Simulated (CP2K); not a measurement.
# GFN2-xTB run of C3H4 (cyclopropene)

What is the vertical electron affinity of C3H4 (cyclopropene) at GFN2-xTB? 

Program for the calculation: CP2K 2026.2.

3 further runs of the same task are left out: 2 that didn't finish, 1 set aside as unsound or not needed.

## Step 1: The molecule

The species is C3H4 (7 atoms), meant as a singlet with charge 0. As SMILES, `C1=CC1`. The coordinates come from a PBE0-D4/def2-TZVP relaxation.

Bond lengths: C1–C2 1.287 Å, C1–C3 1.498 Å, C2–C3 1.498 Å, C1–H4 1.076 Å, C2–H5 1.076 Å, C3–H6 1.091 Å, C3–H7 1.091 Å. Some angles: C1–C2–C3 64.6°, C2–C1–C3 64.6°, C1–C3–C2 50.9°, C1–C2–H5 149.8°, C3–C2–H5 145.6°, C2–C1–H4 149.8°, C3–C1–H4 145.6°, C1–C3–H6 119.6°, C1–C3–H7 119.6°, C2–C3–H6 119.6°.

## Step 2: A single-point energy at GFN2-xTB

The input, qs.inp:

```
&GLOBAL
   PROJECT qs
   RUN_TYPE ENERGY
   PRINT_LEVEL MEDIUM
&END GLOBAL

&FORCE_EVAL
   METHOD Quickstep
   &DFT
      &QS
         METHOD XTB
         EPS_DEFAULT 1.0E-10
         &XTB
            GFN_TYPE TBLITE
            &TBLITE
               METHOD GFN2
            &END TBLITE
            CHECK_ATOMIC_CHARGES F
         &END XTB
      &END QS
      &POISSON
         PERIODIC NONE
         POISSON_SOLVER ANALYTIC
      &END POISSON
      &SCF
         SCF_GUESS ATOMIC
         EPS_SCF 1.0E-07
         MAX_SCF 150
         ADDED_MOS 2
         &DIAGONALIZATION
            ALGORITHM STANDARD
         &END DIAGONALIZATION
         &MIXING
            METHOD DIRECT_P_MIXING
            ALPHA 0.4
         &END MIXING
         &SMEAR ON
            METHOD FERMI_DIRAC
            ELECTRONIC_TEMPERATURE [K] 300
         &END SMEAR
      &END SCF
      &PRINT
         &MOMENTS
            PERIODIC F
            REFERENCE COM
            MAX_MOMENT 1
         &END MOMENTS
         &MO ON
            ENERGIES T
            OCCUPATION_NUMBERS T
            NDIGITS 6
            &EACH
               QS_SCF 0
            &END EACH
            ADD_LAST NUMERIC
         &END MO
         &HIRSHFELD OFF
         &END HIRSHFELD
      &END PRINT
   &END DFT
   &SUBSYS
      &CELL
         ABC 18.7 18.3 18.9
         PERIODIC NONE
      &END CELL
      &COORD
         C     -0.752090    -0.248530    -0.376670
         C      0.214970     0.558440    -0.641260
         C      0.341100    -0.196810     0.646440
         H     -1.695090    -0.691520    -0.647080
         H      0.670660     1.282600    -1.294370
         H      0.170440     0.318020     1.592540
         H      1.050010    -1.022200     0.720390
      &END COORD
      &TOPOLOGY
         &CENTER_COORDINATES
         &END CENTER_COORDINATES
      &END TOPOLOGY
   &END SUBSYS
&END FORCE_EVAL
```

Started as:

```bash
$ OMP_NUM_THREADS=1 cp2k.psmp -i qs.inp > qs.out 2>&1
```

The log of the run:

```text
CP2K| version string:                                       CP2K version 2026.2
[...]
 GLOBAL| Method name                                                        CP2K
[...]
 GLOBAL| Run type                                                         ENERGY
[...]
                             - Atoms:                                          7
[...]
                             - Spherical basis functions:                     16
[...]
 Number of electrons:                                                         16
[...]
  *** SCF run converged in    11 steps ***
[...]
  Fermi energy:                                                -0.23901622397488
[...]
 TB_DIPOLE| Moment [Debye]         -0.16715795       0.09644913      -0.31677953
 TB_DIPOLE| Derivative [a.u.]       0.00000000       0.00000000       0.00000000
[...]
 ENERGY| Total FORCE_EVAL ( QS ) energy [hartree]             -8.347295319149941
[...]
```

Wall time 0.2 s (1 thread of Arm Neoverse V2, shared host).

## Step 3: The doublet anion at the same level

The input, job.inp:

```
&GLOBAL
   PROJECT_NAME job
   RUN_TYPE ENERGY
   PRINT_LEVEL MEDIUM
&END GLOBAL

&FORCE_EVAL
   METHOD Quickstep
   &DFT
      CHARGE -1
      MULTIPLICITY 2
      UNRESTRICTED_KOHN_SHAM T
      &QS
         METHOD XTB
         EPS_DEFAULT 1.0E-10
         &XTB
            GFN_TYPE TBLITE
            &TBLITE
               METHOD GFN2
            &END TBLITE
            CHECK_ATOMIC_CHARGES F
         &END XTB
      &END QS
      &POISSON
         PERIODIC NONE
         POISSON_SOLVER ANALYTIC
      &END POISSON
      &SCF
         SCF_GUESS ATOMIC
         EPS_SCF 1.0E-07
         MAX_SCF 150
         ADDED_MOS 2
         &DIAGONALIZATION
            ALGORITHM STANDARD
         &END DIAGONALIZATION
         &MIXING
            METHOD DIRECT_P_MIXING
            ALPHA 0.4
         &END MIXING
         &SMEAR ON
            METHOD FERMI_DIRAC
            ELECTRONIC_TEMPERATURE [K] 300
            FIXED_MAGNETIC_MOMENT 1.0
         &END SMEAR
      &END SCF
      &PRINT
         &MOMENTS
            PERIODIC F
            REFERENCE COM
            MAX_MOMENT 1
         &END MOMENTS
         &MO ON
            ENERGIES T
            OCCUPATION_NUMBERS T
            NDIGITS 6
            &EACH
               QS_SCF 0
            &END EACH
            ADD_LAST NUMERIC
         &END MO
         &HIRSHFELD OFF
         &END HIRSHFELD
      &END PRINT
   &END DFT
   &SUBSYS
      &CELL
         ABC 18.7 18.3 18.9
         PERIODIC NONE
      &END CELL
      &COORD
         C     -0.752090    -0.248530    -0.376670
         C      0.214970     0.558440    -0.641260
         C      0.341100    -0.196810     0.646440
         H     -1.695090    -0.691520    -0.647080
         H      0.670660     1.282600    -1.294370
         H      0.170440     0.318020     1.592540
         H      1.050010    -1.022200     0.720390
      &END COORD
      &TOPOLOGY
         &CENTER_COORDINATES
         &END CENTER_COORDINATES
      &END TOPOLOGY
   &END SUBSYS
&END FORCE_EVAL
```

Started as:

```bash
$ OMP_NUM_THREADS=1 cp2k.psmp -i job.inp > job.out 2>&1
```

The log of the run:

```text
CP2K| version string:                                       CP2K version 2026.2
[...]
 GLOBAL| Method name                                                        CP2K
[...]
 GLOBAL| Run type                                                         ENERGY
[...]
                             - Atoms:                                          7
[...]
                             - Spherical basis functions:                     16
[...]
 Number of electrons:                                                          9
[...]
  *** SCF run converged in    13 steps ***
[...]
  Fermi energy:                                                 0.15872019786499
[...]
 TB_DIPOLE| Moment [Debye]          0.18329282      -0.10575709       0.34739117
 TB_DIPOLE| Derivative [a.u.]       0.00000000       0.00000000       0.00000000
[...]
 ENERGY| Total FORCE_EVAL ( QS ) energy [hartree]             -8.395619622089571
[...]
```

Wall time 0.22 s (1 thread of Arm Neoverse V2, shared host).

## Step 4: What came out

At GFN2-xTB:

| quantity | value |
| --- | --- |
| singlet C3H4: total energy | -8.34730 Eh |
| singlet C3H4: dipole moment (from atomic charges alone) | 0.37 D |
| singlet C3H4: HOMO energy | -10.60 eV |
| singlet C3H4: LUMO energy | -5.61 eV |
| singlet C3H4: HOMO–LUMO gap | 4.99 eV |
| singlet C3H4: dispersion energy | -6.06 kJ/mol |
| doublet anion: total energy | -8.39562 Eh |
| doublet anion: HOMO energy (highest over α and β) | 2.92 eV |
| doublet anion: LUMO energy (lowest over α and β) | 3.63 eV |
| doublet anion: dispersion energy | -9.50 kJ/mol |
| vertical electron affinity (to the doublet anion) | 1.315 eV |

A minimal valence basis can't be trusted even for the sign of an electron affinity. xTB total energies overstate such differences by several eV unless an empirical shift is taken off; none is applied here. The dipole (singlet C3H4) comes from point charges on the atoms alone, without atomic dipoles, so it is partial. The HOMO (doublet anion) lies at positive energy, 2.92 eV: the electron is unbound at this level or held by a compact basis; values depend on the basis.
